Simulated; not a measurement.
Basis-set extrapolation for C3H3F2N, SMILES `NC=C=C(F)F` (PBE0-D4/def2-TZVP geometry, frozen core, the Gaussian-basis code of the program). Multiplicity 1, RHF reference.

```json
{"": "HF", "def2-TZVPP": "-368.749045", "def2-QZVPP": "-368.765075"}
{"": "MP2 correlation", "def2-TZVPP": "-1.163958", "def2-QZVPP": "-1.257232"}
{"": "CCSD(T) correlation", "def2-TZVPP": "-1.230158", "def2-QZVPP": "not run"}
```

Energies in hartree. Use E(X) = E(∞) + A·exp(−7.88·√X) for Hartree–Fock and E(X) = E(∞) + B·X^(−2.97) for correlation, with X = 3 and 4, and add CCSD(T) minus MP2 of the smaller set to the MP2 limit.

Q: What is the CCSD(T) energy at the basis-set limit?

A: HF limit: -368.765075 + (-0.016030) × 0.13774 = -368.76728. MP2 limit: -1.257232 + (-0.093274) × 0.74074 = -1.32632. Higher-order term: -1.230158 − (-1.163958) = -0.06620. Total: -370.15980 hartree, 474.2 kJ/mol below CCSD(T)/def2-TZVPP.

Wall-clock times of runs on this molecule (9 atoms): PBE0-D4/def2-TZVPP single point, 2.1 s; CCSD(T)/def2-TZVPP single point, 2.3 min. They ran on 4 threads of Arm Neoverse V1. The hosts were shared, so the times are rough. The program was a development build.
